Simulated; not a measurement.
A nudged elastic band was laid between two geometries of CH5Al (7 atoms, charge 0, multiplicity 1).

The calculation used RKS PBE-D4/6-31G* in the program.

| Quantity | Value |
| --- | --- |
| movable images | 5 |
| climbing image | yes |
| spring | 5.0 eV/Å² |
| optimiser | quadratic models (default) |
| start path | through a guess of the saddle point |
| force threshold | 0.03 eV/Å |
| iteration limit | 60 |
| end points | relaxed |

Image 0:

```xyz
7
Properties=species:S:1:pos:R:3
Al 0.567 0.031 -0.006
C 1.087 -0.033 1.891
H 0.236 -0.205 2.572
H 1.833 -0.828 2.072
H 1.575 0.913 2.195
H 1.692 0.220 -1.141
H -0.969 -0.098 -0.467
```

Image 6:

```xyz
7
Properties=species:S:1:pos:R:3
Al -0.455 0.942 -0.728
C 1.579 -0.134 1.567
H 0.559 -0.510 1.372
H 1.992 -0.703 2.415
H 1.555 0.936 1.828
H 2.222 -0.281 0.685
H -1.432 -0.250 -0.023
```

Q: What changes between the two ends?

A: Bonds broken: Al1–C2, Al1–H6. Bonds formed: C2–H6. CH5Al becomes AlH + CH4.

Q: Give the energies along the band, and the barrier.

A: The forces met the threshold. The highest image is number 3 of 0 to 6, 64.3 kcal/mol above the first end and 43.6 kcal/mol above the last; the last end lies 20.7 kcal/mol above the first. Neighbouring images differ by up to 2.1 eV, so the band resolves the path poorly. A vibrational analysis at the climbing image gives one clearly imaginary mode, 1099i cm⁻¹: a first-order saddle point. The orbitals stay closed-shell, which can raise the energy where a bond breaks towards radicals; this wasn't checked here.

```json
{"image": "0", "path coordinate (Å)": "0.00", "energy (kcal/mol)": "0.0", "Al1–C2 (Å)": "1.97", "Al1–H6 (Å)": "1.61", "C2–H6 (Å)": "3.10"}
{"image": "1", "path coordinate (Å)": "0.87", "energy (kcal/mol)": "0.0", "Al1–C2 (Å)": "1.97", "Al1–H6 (Å)": "1.61", "C2–H6 (Å)": "3.12"}
{"image": "2", "path coordinate (Å)": "1.73", "energy (kcal/mol)": "17.0", "Al1–C2 (Å)": "1.94", "Al1–H6 (Å)": "1.56", "C2–H6 (Å)": "2.54"}
{"image": "3", "path coordinate (Å)": "2.60", "energy (kcal/mol)": "64.3", "Al1–C2 (Å)": "2.30", "Al1–H6 (Å)": "1.59", "C2–H6 (Å)": "1.80"}
{"image": "4", "path coordinate (Å)": "3.52", "energy (kcal/mol)": "22.5", "Al1–C2 (Å)": "2.93", "Al1–H6 (Å)": "2.18", "C2–H6 (Å)": "1.13"}
{"image": "5", "path coordinate (Å)": "4.43", "energy (kcal/mol)": "21.0", "Al1–C2 (Å)": "3.35", "Al1–H6 (Å)": "2.86", "C2–H6 (Å)": "1.10"}
{"image": "6", "path coordinate (Å)": "5.35", "energy (kcal/mol)": "20.7", "Al1–C2 (Å)": "3.25", "Al1–H6 (Å)": "3.27", "C2–H6 (Å)": "1.10"}
```

Q: What is the geometry of the highest image?

A: 
```xyz
7
Properties=species:S:1:pos:R:3
Al 0.431 -0.032 -0.544
C 1.158 -0.031 1.641
H 0.394 -0.657 2.134
H 2.160 -0.347 1.965
H 1.010 1.034 1.895
H 1.853 -0.452 0.034
H -0.986 0.484 -0.008
```

The band took 18 iterations and of the order of 100 core-seconds.

Run time: 100 s on 1 thread of Arm Neoverse V1, with other jobs on the host, peak memory 0.088 GiB.
